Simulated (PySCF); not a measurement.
Choosing a molecule for a target property.

All species are isolated and taken at one optimised geometry, non-relativistic unless stated; the electronic structure was computed with PySCF and density fitting.

Dipoles, sizes and rotational constants follow the conformer. The torsions of the flexible species, by atom-mapped SMILES:
- `[O:1]=[CH:2][O:3][c:4]1[cH:5][cH:6][cH:7][cH:8][cH:9]1`: O1–C2–O3–C4 -1°, C2–O3–C4–C5 4°
- `[O:1]=[C:2]([OH:3])[c:4]1[cH:5][cH:6][c:7]([Br:8])[cH:9][cH:10]1`: O1–C2–C4–C5 -1°, H–O3–C2–O1 0°
- `[CH2:1]=[C:2]([CH3:3])[C@@H:4]1[CH2:5][C@@H:6]1[GeH3:7]`: C1–C2–C4–C5 -13°
- `[NH2:1][GeH2:2][C:3](=[O:4])[OH:5]`: N1–Ge2–C3–O4 83°, H–N1–Ge2–C3 65°, H–N1–Ge2–C3 -62°, H–O5–C3–Ge2 177°

The conformers of `NC(=O)[C@@H]1COCCC1=O` aren't listed.

Task: Wanted: electronic spatial extent ⟨r²⟩ about the centre of nuclear charge between 600 bohr² and 1230 bohr² (wB97X-D/def2-SVPD) and HOMO energy above -9.1 eV (wB97X-D/def2-SVPD), at PBE0-D3(BJ)/def2-SVP geometries. Which candidate meets both?
A. `[Li][Cl]`
B. `C=C(C)[C@@H]1C[C@@H]1[GeH3]`
C. `c1ccccc1OC=O`
D. `O=C(O)c1ccc(Br)cc1`

Result: C. Computed values:
| species | electronic spatial extent ⟨r²⟩ about the centre of nuclear charge | HOMO energy |
| --- | --- | --- |
| [Li][Cl] | 63 bohr² | -9.06 eV |
| c1ccccc1OC=O | 1199 bohr² | -8.96 eV |
| C=C(C)[C@@H]1C[C@@H]1[GeH3] | 1267 bohr² | -8.85 eV |
| O=C(O)c1ccc(Br)cc1 | 2793 bohr² | -9.20 eV |

Task: Wanted: static isotropic polarisability above 86 au (wB97X-D/def2-SVPD) and lowest triplet excitation (Tamm–Dancoff) below 4.2 eV (TDA wB97X-D/def2-SVPD), at PBE0-D3(BJ)/def2-SVP geometries. Which candidate meets both?
A. `C(Oc1ccccc1)=O`
B. `NC(=O)[C@@H]1COCCC1=O`
C. `[GeH2]([NH2])[C](=O)O`
D. `[Li][Cl]`

Result: A. Computed values:
```csv
species,static isotropic polarisability,lowest triplet excitation (Tamm–Dancoff)
[Li][Cl],25.2 au,5.10 eV
[GeH2]([NH2])[C](=O)O,59.2 au,4.35 eV
NC(=O)[C@@H]1COCCC1=O,84.9 au,3.97 eV
C(Oc1ccccc1)=O,87.2 au,4.12 eV
```

Task: Wanted: HOMO–LUMO gap above 10.3 eV (wB97X-D/def2-SVPD) and dipole moment below 5 D (wB97X-D/def2-SVPD), at PBE0-D3(BJ)/def2-SVP geometries. Which candidate meets both?
A. `C=C(C)[C@@H]1C[C@@H]1[GeH3]`
B. `c1ccccc1OC=O`
C. `O=C(O)c1ccc(Br)cc1`
D. `[Li][Cl]`

Result: A. Computed values:
```csv
species,HOMO–LUMO gap,dipole moment
[Li][Cl],8.81 eV,7.16 D
O=C(O)c1ccc(Br)cc1,9.01 eV,1.50 D
c1ccccc1OC=O,9.83 eV,1.86 D
C=C(C)[C@@H]1C[C@@H]1[GeH3],10.70 eV,0.96 D
```

Cost: 6 timed runs behind this (TDDFT wB97X-D/def2-SVPD; inputs of 2 to 19 atoms) took 3.2 s to 18 min of wall time each (median 2 min), on one thread of Arm Neoverse N1 or Arm Neoverse V1 (where recorded). Some hosts were shared with other jobs.
